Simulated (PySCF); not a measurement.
Do core-level shifts follow atomic charges?

Compound: allylamine, C3H7N.
Atom-mapped SMILES: `[CH2:1]=[CH:2][CH2:3][NH2:4]`

Binding energies: PySCF, delta-SCF UKS SCAN, pcX-2 on the ionised atom, pcseg-1 elsewhere, spin-free X2C. Charges: PBE0/pcSseg-1 ground-state density, for the ionised atom.

| atom | environment | C 1s (eV) | Mulliken (e) | IAO (e) | Hirshfeld (e) | ESP (e) |
| --- | --- | --- | --- | --- | --- | --- |
| C1 | terminal =CH2 carbon | 290.22 | -0.175 | -0.321 | -0.108 | -0.527 |
| C2 | alkene CH carbon | 290.47 | -0.243 | -0.130 | -0.041 | -0.139 |
| C3 | sp3 carbon bound to nitrogen | 291.56 | -0.045 | -0.145 | -0.027 | +0.386 |

Task: Give the correlation coefficient and slope of binding energy on charge for each scheme.

Result: ESP: r = 0.97, slope 1.5 eV per e; Mulliken: r = 0.87, slope 6.1 eV per e; Hirshfeld: r = 0.76, slope 12.4 eV per e; IAO: r = 0.59, slope 4.0 eV per e. ESP charges have the highest r, on only 3 points.

Task: The point-charge model writes a binding energy as kq + V + constant, with V the potential of the other atoms' charges at the site. What does it give with the Hirshfeld charges?

Result: V = Σ 14.40 eV Å × q/r over all other atoms: +0.99 eV at C1, -0.18 eV at C2, -0.27 eV at C3. Fitting binding energy − V to q gives k = 28.4 eV per e and leaves an rms residual of 0.32 eV, against 0.38 eV for the fit on q alone. The model has no term for differences in relaxation between sites.

One conformer (not necessarily the lowest) at the PBE0-D3(BJ)/def2-SVP geometry, without solvent, vibrations or thermal averaging.

The values belong to the conformer `[CH2:1]=[CH:2][CH2:3][NH2:4]`: C1–C2–C3–N4 128°, H–N4–C3–C2 -68°, H–N4–C3–C2 174°.

Of two timed runs behind this (inputs of 11 atoms), the shorter took 8.5 s of wall time and the longer 20 s, on one thread of Arm Neoverse V1. Among them: PBE0/pcSseg-1 NMR shielding, 8.5 s. The hosts were shared with other jobs.
